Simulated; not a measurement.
```yaml
crystal:
  periodic: [false, false, false]
  atoms:
    - {symbol: C, position_ang: [-2.337999, -0.298302, 0.666867]}
    - {symbol: C, position_ang: [-0.067193, 0.449235, -0.876573]}
    - {symbol: C, position_ang: [2.436638, -0.349045, 0.214832]}
    - {symbol: F, position_ang: [-0.301902, -0.591021, -3.238961]}
    - {symbol: Cl, position_ang: [-0.070939, 3.827810, -1.295395]}
    - {symbol: H, position_ang: [-2.247382, 0.556403, 2.538018]}
    - {symbol: H, position_ang: [-2.370830, -2.353187, 0.862127]}
    - {symbol: H, position_ang: [-4.063248, 0.318421, -0.272137]}
    - {symbol: H, position_ang: [2.716727, 0.503575, 2.068077]}
    - {symbol: H, position_ang: [3.967655, 0.233138, -1.032411]}
    - {symbol: H, position_ang: [2.462250, -2.404558, 0.404483]}
basis:
  gaussian: {orbitals: def2-mTZVP}
total_charge: 1
magnetization: {spin_polarized: true, initial_magnetization: 1}
hamiltonian: {xc: {name: PBE0}}
```

```sh
$ dft run in.yaml --threads 4 --pin off --events-out ev --progress --plain --max-ram 10444MiB
```

It prints (some lines left out):

```
Functional definition: PBE0
1072 factors; integrals over basis functions are off by at most 3.0e-4 eV
mean field evaluation 1: about -18369.3432 eV, gradient 5.9e1 eV
mean field evaluation 2: about -17846.1656 eV, gradient 1.7e2 eV
mean field evaluation 4: about -18189.0875 eV, gradient 1.3e2 eV
mean field evaluation 8: about -18391.6611 eV, gradient 4.0e0 eV
mean field evaluation 16: about -18393.2566 eV, gradient 2.8e0 eV
mean field evaluation 32: about -18393.3349 eV, gradient 2.3e-5 eV
mean field -18393.33489620 eV, -675.9425899853 hartree, gradient 9.5e-6 eV, S^2 4.615176; 11 other end points of the search recorded, 0 dependent functions left out
reference -18393.33495477 eV, -675.9425921376 hartree; 25, 24 occupied and 91, 92 virtual orbitals, 1072 factors
Total energy: -18393.33495477 eV, -675.9425921376 hartree
```

**Question.** What is wrong with this run?

**Answer.** The coordinates are in bohr but typed as ångström. Self-consistency was reached. The result belongs to that input, not to the molecule as meant.
